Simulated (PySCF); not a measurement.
Structure problem from calculated spectra and properties.

Elements present: C, H and O. Monoisotopic mass: 86.0732 u.

- 13C NMR: chemical shifts (computed TMS as zero) by class: 72.2 (2 C), 30.5 (2 C), 27.6 (1 C) ppm [GIAO PBE0/pcSseg-1]
- Polarisability: 61.8 au [CAM-B3LYP/def2-SVPD]
- UV, first state: lowest singlet excitation: 7.21 eV (172 nm, f = 0.007) [TDDFT CAM-B3LYP/def2-SVPD]
- Triplet: lowest triplet excitation (Tamm–Dancoff): 7.04 eV [TDA CAM-B3LYP/def2-SVPD]
- Rotational structure: rotational constants A, B, C: 4.744, 4.515, 2.631 GHz [GFN2-xTB]
- UV, strongest line: among the 8 lowest singlet transitions: S2 at 7.76 eV (160 nm, f = 0.057) [TDDFT CAM-B3LYP/def2-SVPD]
- NMR, other nuclei: isotropic shieldings of nuclei other than C and H, by class: 283 (1 O) ppm [GIAO PBE0/pcSseg-1]

Electronic properties: PySCF, gas phase, density fitting. Levels stand in brackets. NMR shifts are as computed; neighbouring signals can stand in another order in a measured spectrum. One conformer (not necessarily the lowest) at the GFN2-xTB geometry, without solvent, vibrations or thermal averaging. NMR values are class means; diastereotopic atoms form classes of their own.

**Question.** Which formula fits the mass and the elements?

**Answer.** C5H10O (calculated 86.0732). No other formula that holds each of these elements comes within 0.0003 u with a fitting electron parity and a possible valence count.

**Question.** Propose a structure and show how it fits.

**Answer.** Numbering: `[CH2:1]1[CH2:2][CH2:3][O:4][CH2:5][CH2:6]1`. Its formula, C5H10O, gives 1 degree of unsaturation: 1 ring and 0 π bonds in the structure found. 5 carbons fall into 3 classes; from least to most shielded: ring sp3 carbon bound to oxygen [C3/C5] (72.2 ppm, 2 C), ring CH2 carbon [C2/C6] (30.5 ppm, 2 C), ring CH2 carbon [C1] (27.6 ppm). The other shieldings belong to: 283 ppm, cyclic ether oxygen [O4]. The optimised geometry has point group Cs and is an asymmetric top. Structure: tetrahydropyran, `C1CCOCC1`. Computed isomers that give other values at the same levels: `CCCCC=O` (lowest singlet excitation: 4.39 eV (283 nm, f = 0.000)); `C[C@H](O)C1CC1` (13C chemical shifts (computed TMS as zero) by class: 78.4 (1 C), 27.2 (1 C), 23.4 (1 C), 5.9 (1 C), 5.6 (1 C) ppm); `C[C@@H]1CCCO1` (13C chemical shifts (computed TMS as zero) by class: 78.6 (1 C), 70.8 (1 C), 37.0 (1 C), 31.8 (1 C), 24.8 (1 C) ppm). The assignments are read from this structure; whether some other isomer fits the data as well wasn't checked.

Wall time of the runs with 16 atoms in the input: PBE0/pcSseg-1 NMR shielding (3 runs), 12 to 24 s each; TDDFT CAM-B3LYP/def2-SVPD (2 runs), 36 to 41 s each. They ran on one thread of Arm Neoverse V2 (where recorded). Each time covers all that its run computed. Some hosts were shared with other jobs.
